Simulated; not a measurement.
## Zinc-blende GaSb: width of the whole s-p valence band by level of theory

No measured band width is given here.

```csv
level (code),value (eV),cell (Å³/atom)
LDA,11.61,28.32
PBE,11.55,28.32
PBE-D3(BJ),11.44,28.78
PBEsol-D3(BJ),11.77,27.56
rVV10,11.12,30.42
r²SCAN,___,28.32
dielectric-dependent PBE hybrid,11.83,28.32
r²SCAN0,___,28.32
Hartree–Fock,___,28.32
```

Task: Complete the blanks.

Result: 
- r²SCAN, value (eV): 12.00
- r²SCAN0, value (eV): 13.16
- Hartree–Fock, value (eV): 16.25

Widths are read from band energies on the run's k points.  The dielectric-dependent PBE hybrid took an exact-exchange fraction of 0.052 (1/ε∞ as computed). Values are at the measured cell; PBE-D3(BJ) at the level's own relaxed cell; PBEsol-D3(BJ) at the level's own relaxed cell; rVV10 at the level's own equilibrium cell. Cutoffs and k meshes differ between the levels. The program's density-functional and Hartree–Fock values are scalar-relativistic unless marked +SOC, with PAW data made under PBE.
